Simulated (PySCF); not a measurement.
vinyl formate (SMILES C=COC=O)

Molfile (atoms numbered from 1):
```
C3H4O2
     RDKit          3D

  9  8  0  0  0  0  0  0  0  0999 V2000
   -1.6495   -0.0217    0.2096 C   0  0  0  0  0  0  0  0  0  0  0  0
   -0.4816   -0.2938   -0.3412 C   0  0  0  0  0  0  0  0  0  0  0  0
    0.5439    0.6212   -0.2661 O   0  0  0  0  0  0  0  0  0  0  0  0
    1.7122    0.3054   -0.8540 C   0  0  0  0  0  0  0  0  0  0  0  0
    1.9538   -0.7013   -1.4451 O   0  0  0  0  0  0  0  0  0  0  0  0
   -1.8307    0.9118    0.7268 H   0  0  0  0  0  0  0  0  0  0  0  0
   -2.4491   -0.7460    0.1453 H   0  0  0  0  0  0  0  0  0  0  0  0
   -0.2363   -1.2047   -0.8713 H   0  0  0  0  0  0  0  0  0  0  0  0
    2.4142    1.1352   -0.6991 H   0  0  0  0  0  0  0  0  0  0  0  0
  1  2  2  0
  2  3  1  0
  3  4  1  0
  4  5  2  0
  1  6  1  0
  1  7  1  0
  2  8  1  0
  4  9  1  0
M  END
```

Computed, not measured: quadratic response CAM-B3LYP/aug-cc-pVTZ first hyperpolarisability, Taylor convention, gas phase (PySCF 2.14.0). Geometry: PBE0-D3(BJ)/def2-TZVP.

Give the tensor of the second harmonic β(−2ω;ω,ω) at 1907 nm in the axes of these coordinates.

In au, Taylor convention; rows are the first index (the induced dipole):
```csv
,xx,yy,zz,xy,xz,yz
x,-39.1,+7.8,+18.5,+0.7,+49.9,-15.9
y,+1.0,-25.7,+10.0,+7.5,-15.9,-27.7
z,+49.8,-27.9,-24.6,-15.7,+17.8,+10.2
```
Norm of βᵢ = ⅓ Σⱼ (βᵢⱼⱼ + βⱼᵢⱼ + βⱼⱼᵢ): 20.1 au, hyper-Rayleigh value 38.9 au.

The PySCF run behind this (9 atoms in its input) took 31 s on one thread of Intel Xeon 6975P-C, with a peak memory of 0.97 GiB. The host was shared with other jobs.
